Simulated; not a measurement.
Input file for the program: R-B3LYP/cc-pVTZ on C3H8 (SMILES CCC), a point of a bond scan (R = 1.526 Å).

Input:
```yaml
crystal:
  periodic: [false, false, false]
  atoms:
    - {symbol: C, position_ang: [1.19222135, 0.50352766, -0.08927331]}
    - {symbol: C, position_ang: [0.11251897, -0.57404498, -0.03315463]}
    - {symbol: C, position_ang: [-1.29182392, 0.00462091, 0.11862202]}
    - {symbol: H, position_ang: [2.18797648, 0.06942217, -0.19783806]}
    - {symbol: H, position_ang: [1.02866630, 1.17849944, -0.93317482]}
    - {symbol: H, position_ang: [1.18947642, 1.10871673, 0.82080666]}
    - {symbol: H, position_ang: [0.31857077, -1.25288116, 0.79979356]}
    - {symbol: H, position_ang: [0.15901397, -1.18364233, -0.94051777]}
    - {symbol: H, position_ang: [-2.04841462, -0.78143354, 0.15671503]}
    - {symbol: H, position_ang: [-1.37598881, 0.59345724, 1.03551621]}
    - {symbol: H, position_ang: [-1.53679893, 0.66323995, -0.71846527]}
basis:
  gaussian:
    orbitals: cc-pVTZ
    pivot_positions_ang: [[1.19222135, 0.50352766, -0.08927331], [0.11251897, -0.57404498, -0.03315463], [-1.29182392, 0.00462091, 0.11862202], [2.18797648, 0.06942217, -0.19783806], [1.02866630, 1.17849944, -0.93317482], [1.18947642, 1.10871673, 0.82080666], [0.31857077, -1.25288116, 0.79979356], [0.15901397, -1.18364233, -0.94051777], [-2.04841462, -0.78143354, 0.15671503], [-1.37598881, 0.59345724, 1.03551621], [-1.53679893, 0.66323995, -0.71846527]]
hamiltonian:
  xc: {name: B3LYP}
scf: {lower_state_search: off}
output: {orbitals: {seedname: ./end}}
```

The log:

```
WARN dft: RAYON_NUM_THREADS=1 ignored (pool sized by the plan → 1); use --threads N
Functional definition: B3LYP
these checks for a lower state are left out or cut short: stability, starts, cluster_reference, orbital_swaps, neighbouring_geometries, increment
integrals: 0.08 GiB planned
972 factors; their error is unknown
mean field: 0.90 GiB planned
mean field evaluation 1: about -3233.1910 eV, gradient 6.6e1 eV
mean field evaluation 2: about -3225.9532 eV, gradient 8.3e1 eV
mean field evaluation 4: about -3243.3842 eV, gradient 2.9e0 eV
mean field evaluation 8: about -3243.3881 eV, gradient 3.9e-2 eV
mean field evaluation 16: about -3243.3881 eV, gradient 5.9e-7 eV
mean field -3243.38807378 eV, -119.1923132640 hartree, gradient 5.8e-7 eV, S^2 0.000000; 0 other end points of the search recorded, 0 dependent functions left out
reference -3243.38832661 eV, -119.1923225554 hartree; 13, 13 occupied and 189, 189 virtual orbitals, 972 factors
Total energy: -3243.38832661 eV, -119.1923225554 hartree
Checks for a lower state left out: stability, starts, cluster_reference, orbital_swaps, neighbouring_geometries, increment
```

The run converged.

Cost: roughly 1.6 core-seconds.
